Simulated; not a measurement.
Lattice parameter a (Å) of solids drawn from the class of tetrahedrally bonded semiconductors and semimetals, at two levels: LDA (plane waves, PAW), and PBEsol (PAW).

| solid | LDA | PBEsol |
|---|---|---|
| zinc-blende GaSb | 6.048 | 6.111 |
| zinc-blende InAs | 6.026 | 6.087 |
| zinc-blende HgTe | 6.435 | 6.509 |
| zinc-blende HgS (metastable phase) | 5.812 | 5.876 |
| zinc-blende InSb | 6.450 | 6.519 |
| zinc-blende MgS (metastable phase) | 5.594 | 5.652 |
| zinc-blende HgSe | 6.063 | ? |

### Question
Estimate the withheld PBEsol value from the other rows.

### Answer
One way: carry over the typical ratio. The ratios PBEsol / LDA of the other rows, in order: 1.0101, 1.0104, 1.0104, 1.0107, 1.0110, 1.0115; median 1.01055. Zinc-blende HgSe: 6.063 × 1.01055 = 6.127 Å; the run gives 6.133 Å. The ratios spread from 1.0101 to 1.0115, so such an estimate is rough. Zinc-blende HgSe lies at the upper end of that spread, close to zinc-blende HgTe.

Over all 7 rows PBEsol is the larger in 7.

Database compounds that came out metallic weren't drawn.

The program's runs of these crystals have no spin polarisation.

Spin–orbit coupling is left out, also for the solids with elements from indium on (zinc-blende GaSb, zinc-blende InAs, zinc-blende HgTe, zinc-blende HgS, zinc-blende InSb, zinc-blende HgSe); its size isn't shown.

Caveats: zinc-blende InAs and InSb, semiconductors in nature, come out without a gap under LDA, as does the semimetal HgTe. The program's density-functional and Hartree–Fock values are scalar-relativistic unless marked +SOC, with PAW data made under PBE.
